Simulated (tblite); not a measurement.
Problem. What does the GFN2-xTB structure of InChI=1S/C4H8F/c1-2-3-4-5/h4H,2-3H2,1H3 look like in three dimensions? (Doublet state.)

Solution. 
```
atom  x, y, z in Å
C1    -1.6826   -0.1829    0.6278
C2    -0.1912   -0.4597    0.5086
C3     0.5007    0.5816   -0.4060
C4     1.9376    0.3214   -0.5757
F5     2.2916   -0.6555   -1.4381
H6    -2.1510   -0.9191    1.2768
H7    -1.8564    0.8057    1.0470
H8    -2.1621   -0.2322   -0.3472
H9    -0.0302   -1.4548    0.0909
H10    0.2723   -0.4280    1.4963
H11    0.3686    1.5741    0.0285
H12    0.0126    0.5525   -1.3831
H13    2.6857    0.4973    0.1780
```

Any rigid rotation of these coordinates is as good. Atoms count from 1 in this order. The 3 C–C bonds span 1.470 Å (C3–C4, drawn single) to 1.549 Å (C2–C3, drawn single), a spread of 0.079 Å. C4 (carbon bonded to C, F and H) has angles 124.7°, 117.3° and 112.5°, sum 354.5°, 0.17 Å off the plane of its three neighbours.

Bonds between heavy atoms (Å): C1–C2 1.522, C2–C3 1.549, C3–C4 1.470, C4–F5 1.350.

The geometry is computed with GFN2-xTB (gas phase). This method treats the open shell by occupation alone, without spin polarisation.

Point group: C1 (no symmetry element, even within 0.4 Å). Its GFN2-xTB frequencies are all real (lowest 69 cm⁻¹). Torsions: C1–C2–C3–C4 -178°, C2–C3–C4–F5 78°. 3 starts were optimised and ended at 0.00, 0.22 and 0.37 kcal/mol (GFN2-xTB); the lowest of these is shown.

One conformer stands for the species.

Wall times with 13 atoms in the input: GFN2-xTB harmonic vibrations run, 0.62 s; GFN2-xTB geometry optimisation, 1.2 s. They ran on one thread of Intel Xeon at 2.5 GHz. The times give a sense of scale, and aren't a controlled comparison. The hosts were shared with other jobs.
